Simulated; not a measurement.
Input file:

```yaml
crystal:
  periodic: [false, false, false]
  atoms:
    - {symbol: Ge, position_ang: [-0.000036, -0.386509, 2.254376]}
    - {symbol: O, position_ang: [0.000152, -0.329705, 0.513955]}
    - {symbol: Ge, position_ang: [-0.000033, -0.440010, -1.280941]}
    - {symbol: H, position_ang: [-0.000084, 1.156224, -1.487390]}
basis:
  gaussian: {orbitals: def2-mTZVP}
magnetization: {spin_polarized: false, initial_magnetization: 1}
correlation: {active_space: {ras: {orbitals: [7, 1, 62], electrons: 15, max_holes: 2, max_particles: 2}, fixed_orbitals: true}}
accuracy: high
output: {forces: true}
```

```sh
$ dft run in.yaml --threads 1 --pin off --events-out ev --progress --plain --max-ram 2393MiB
```

The program prints:

```
1679 factors; integrals over basis functions are off by at most 4.5e-9 eV
mean field evaluation 1: about -114995.1511 eV, gradient 4.1e1 eV
mean field evaluation 2: about -114995.1852 eV, gradient 4.1e1 eV
mean field evaluation 4: about -115000.0330 eV, gradient 5.7e0 eV
mean field evaluation 8: about -115000.4428 eV, gradient 1.1e0 eV
mean field evaluation 16: about -115000.4499 eV, gradient 1.8e-8 eV
mean field evaluation 32: about -115000.4492 eV, gradient 5.2e-2 eV
mean field evaluation 64: about -114999.9832 eV, gradient 5.7e0 eV
mean field -115000.44985622 eV, -4226.1885821113 hartree, gradient 2.1e-8 eV, S^2 0.750000; 5 other end points of the search recorded, 0 dependent functions left out
reference -115000.44985622 eV, -4226.1885821113 hartree; 37, 36 occupied and 62, 63 virtual orbitals, 1679 factors
Error: with its integrals the run needs 2.37 GiB of memory, and 2.33 GiB are given
refused for memory
```

The run gave no result to rely on (out of memory).

Ran on 1 thread of Arm Neoverse V2, shared host: 11 s wall, 0.38 GiB peak host memory.
